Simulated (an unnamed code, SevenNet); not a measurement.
## How the lattice parameter a of antifluorite Mg2Si moves with the method

No measured value is used here.

| level (code) | value (Å) |
|---|---|
| SevenNet-0 (SevenNet) | 6.363 |
| LDA (unnamed code) | ___ |
| PBE (unnamed code) | 6.365 |
| PBEsol (unnamed code) | 6.326 |
| PBE-D4 (unnamed code) | ___ |
| HSE06 (unnamed code) | 6.337 |
| PBE0 (unnamed code) | 6.333 |

What belongs in the gaps?


- LDA (unnamed code), value (Å): 6.260
- PBE-D4 (unnamed code), value (Å): 6.300 (the run warned that an interatomic distance lies near a switch of the dispersion term, which can move the cell)

Cutoffs and k meshes differ between the levels. The unnamed code's density-functional and Hartree–Fock values are scalar-relativistic unless marked +SOC, with PAW data made under PBE.

Machine-learned potentials (SevenNet-0) are trained on DFT data, which may include these solids.
